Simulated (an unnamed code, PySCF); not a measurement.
Wanted: the gas-phase enthalpy of formation of CCOC=O at 298 K. Reaction (SMILES): CCOC=O + 2 C (CH4) + O (H2O) → C=O (CH2O) + CC (C2H6) [ethane] + 2 CO (CH4O); bond separation energy.

Geometries: B3LYP-D3(BJ)/def2-TZVP minima from the unnamed code, one conformer each, not searched for the lowest. Valence correlation only, unless marked. UHF or UKS for open shells. No spin-orbit coupling. Non-relativistic. CBS(X,Y): correlation extrapolated as X^-3; Hartree-Fock from the larger set. [CCSD(T)-MP2]/basis is that difference in the basis named. Thermal terms are rigid-rotor harmonic-oscillator values from B3LYP-D3(BJ) frequencies (PySCF) at 298.15 K and 1 atm. 1 Eh = 627.5095 kcal/mol. PBE is always shown; the other two functionals were drawn at random. The atomisation route leaves out scalar relativity and anharmonic zero-point terms, the atoms' spin-orbit terms, and in the frozen-core level the core correlation. Atomic data: G2/97 table in ASE.

Tabulated enthalpies of formation of the partners: C (CH4) -17.8 kcal/mol, ATcT 1.112; C=O (CH2O) -26.1 kcal/mol, ATcT 1.112; CC (C2H6) -20.0 kcal/mol, ATcT 1.112; CO (CH4O) -48.0 kcal/mol, ATcT 1.112; O (H2O) -57.8 kcal/mol, ATcT 1.112.

```json
[
 {"level": "PBE/def2-TZVPD (unnamed code)", "computed ΔH of the reaction (kcal/mol)": "44.6", "ΔHf by atomisation and measured atoms (kcal/mol)": "-121.7"},
 {"level": "r2SCAN-D4/def2-TZVPD (unnamed code + dftd4)", "computed ΔH of the reaction (kcal/mol)": "47.7", "ΔHf by atomisation and measured atoms (kcal/mol)": "-96.9"},
 {"level": "wB97X-V/def2-TZVPD (unnamed code)", "computed ΔH of the reaction (kcal/mol)": "43.7", "ΔHf by atomisation and measured atoms (kcal/mol)": "-94.0"},
 {"level": "RI-MP2/CBS(cc-pVTZ,cc-pVQZ)+[CCSD(T)-MP2]/cc-pVTZ (unnamed code)", "computed ΔH of the reaction (kcal/mol)": "44.1", "ΔHf by atomisation and measured atoms (kcal/mol)": "-93.4"}
]
```

Question: Derive ΔHf from the reaction at each level, and compare how far the levels part by the two routes.

Answer: 
The partners sum to -48.7 kcal/mol (products minus other reactants), so ΔHf = (-48.7 - ΔH):
- PBE/def2-TZVPD: -93.3
- r2SCAN-D4/def2-TZVPD: -96.4
- wB97X-V/def2-TZVPD: -92.4
- RI-MP2/CBS(cc-pVTZ,cc-pVQZ)+[CCSD(T)-MP2]/cc-pVTZ: -92.8
All levels span 4.0 kcal/mol by the reaction and 28.3 by atomisation; without PBE they span 4.0 and 3.5. The target has no sound value in the tables used.
